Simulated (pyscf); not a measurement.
# Substitution at C: `[CH3][Sn]([Cl])([Cl])[Cl]` + `[H]` [doublet] -> `[CH4]` + `[Cl][Sn]([Cl])[Cl]` [doublet]

Gas phase, doublet surface, charge 0. Bonds broken: C1–Sn2. Bonds formed: C1–H9. Structures and frequencies: ωB97X-D3(BJ)/def2-SVP in PySCF.

Transition state (Å):

```xyz
9

C     -0.9855     0.2340     1.3225
Sn     0.0004     0.3352    -0.7246
Cl     1.5406     2.0852    -0.8649
Cl    -1.5569     0.6641    -2.4338
Cl     1.1558    -1.6309    -1.2286
H     -0.6427    -0.7643     1.6129
H     -2.0264     0.3465     1.0027
H     -0.4922     1.0987     1.7780
H     -1.6951     0.1602     2.7993
```

One imaginary mode, 1398i cm⁻¹; descent along it reached the two sides named.

| bond | change | reactant side (Å) | saddle | product side |
|---|---|---|---|---|
| C1–Sn2 | breaks | 2.113 | 2.274 | 3.4 |
| C1–H9 | forms | 3.8 | 1.640 | 1.099 |

Electronic energies relative to the separated reactants (kcal/mol):

| level | barrier | reaction energy | reverse barrier |
|---|---|---|---|
| ωB97X-D3(BJ)/def2-TZVP | 15.2 | -37.6 | 52.8 |
| PBE/def2-TZVP | 4.3 | -45.3 | 49.6 |
| r²SCAN/def2-TZVP | 5.0 | -44.1 | 49.1 |
| B3LYP-D3(BJ)/def2-TZVP | 6.2 | -46.4 | 52.6 |
| PBE0-D3(BJ)/def2-TZVP | 9.0 | -40.6 | 49.6 |
| M06-2X/def2-TZVP | 12.9 | -42.6 | 55.5 |
| ωB97M-D3(BJ)/def2-TZVP | 13.3 | -42.0 | 55.3 |
| HF/def2-TZVP | 25.6 | -37.1 | 62.7 |

With ωB97M-D3(BJ)/def2-TZVP energies and thermal terms (ideal gas, 1 atm, RRHO with modes under 100 cm⁻¹ raised to 100, one conformer, R ln 2 for chiral ones without a mode under 150 cm⁻¹), in kcal/mol:

```csv
T (K),ΔH‡,ΔG‡,ΔH,ΔG
298,13.7,20.6,-37.6,-40.0
600,13.2,27.8,-39.4,-41.7
900,12.8,35.2,-41.1,-42.5
1200,12.4,42.8,-42.6,-42.8
```

Abstraction by the radical was not located in this set and often lies lower. One saddle was located; it need not be the lowest between these sides. The angle at the attacked C is 180°. Elements past Kr carry the def2 core potentials, without spin-orbit coupling.
